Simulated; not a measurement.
Consider the substitution at a C–F bond: `FC1=CN1` + NH₃ → `NC1=CN1` + H–F.

Gas-phase electronic energies from the program, PBE0-D4/def2-TZVP geometries. CBS: MP2 limit from def2 TZ/QZ plus the TZ coupled-cluster correction, frozen cores. This one scheme is used for every species. DFT in def2-TZVPP. B3LYP here is the variant with VWN-RPA as its local correlation; programs differ in this. HSE06 is defined as in plane-wave codes. Each species was taken in one conformer, which may not be the lowest.

| level | ΔE (kcal/mol) |
| --- | --- |
| B3LYP-D4 | -15.7 |
| BHLYP-D4 | -16.3 |
| HSE06 | -16.4 |
| BHLYP | -15.5 |
| RPA@PBE/def2-TZVPP | -13.6 |
| MP2/def2-TZVPP | -17.0 |
| SCS-MP2/def2-TZVPP | -15.2 |
| CCSD(T)/def2-TZVPP | -14.9 |

**Question.** What does CCSD(T)/CBS give? (Estimate.)

**Answer.** The program gave: -16.1 kcal/mol. The listed levels differ from it by 0.4, -0.2, -0.3, 0.6, 2.5, -0.9, 0.9, 1.2 kcal/mol.

**Question.** What do rigid-rotor, harmonic-oscillator terms from PBE0-D4/def2-TZVP frequencies (298.15 K, 1 bar) make of the CCSD(T)/CBS value? (An estimate is asked.)

**Answer.** The program gave: ΔZPE = -0.3 kcal/mol, ΔH = -16.2 kcal/mol, ΔS = -7 J/(mol·K), ΔG = -15.7 kcal/mol.

Largest T1 diagnostic among the species: 0.015.

Leaving LDA and LC-ωPBE aside and taking each functional with its dispersion term where it has one, the values, not all of them listed here, spread over 3.1 kcal/mol, from PBE-QIDH to B97M-V. LDA lies −2.7 kcal/mol from PBE without D4. From PBE to PBE0 (25 % exact exchange), in def2-TZVPP and without D4, ΔE moves by −1.2 kcal/mol. At CCSD(T), def2-SVP lies +1.8 kcal/mol from the extrapolated value and def2-TZVPP +1.2 kcal/mol.

CCSD(T)/CBS has its own doubt, a few kJ/mol and more with outer-core shells, so smaller differences from it don't rank the levels.

Wall times of runs on species here (2 to 8 atoms): CCSD(T)/def2-SVP single point (4 runs), 0.15 to 2.3 s each; BHLYP-D4/def2-TZVPP single point (4 runs), 0.2 to 2.6 s each; B3LYP-D4/def2-TZVPP single point (4 runs), 0.25 to 3.7 s each; B97M-V/def2-TZVPP single point (4 runs), 0.45 to 8 s each; CCSD(T)/def2-TZVPP single point (4 runs), 0.25 to 47 s each; PBE0-D4/def2-TZVP vibrational analysis (4 runs), 1.2 to 77 s each. They ran on 2 threads of various AMD EPYC and Arm Neoverse processors (where recorded). Some hosts were shared, so the times are rough. The program was a development build.
